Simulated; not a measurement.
Someone proposes this structure and relaxes it. BCl3, multiplicity 1.

```xyz
4

B     -0.0084     0.0078    -0.0246
Cl     1.6511    -0.2466    -0.4308
Cl    -0.6088    -0.6665     1.4565
Cl    -1.0339     0.9053    -1.0011
```
Charge 0, spin multiplicity 1.

The numbers are results of B3LYP (VWN5)/def2-TZVP, unrestricted, not measurements.

After 5 energy evaluations the energy has fallen by 1.81 kcal/mol and the intended bonds are there, in a shape that is trigonal planar. The end point (D3h): minimum.

Final geometry:
```xyz
4

B      0.0000     0.0000     0.0000
Cl     1.6710    -0.2469    -0.4458
Cl    -0.6181    -0.6831     1.4843
Cl    -1.0529     0.9300    -1.0385
```

No other multiplicity that converged ends lower. At the end point <S²> = 0.00. Bonds are judged by distance (1.2 times the sum of covalent radii, 1.32 for bridging hydrogen, 1.5 where pieces are held stiffly; atoms across a flat four-ring of two O, N, S or halogen bridges, and doubly bridged s-block atoms, are not joined).
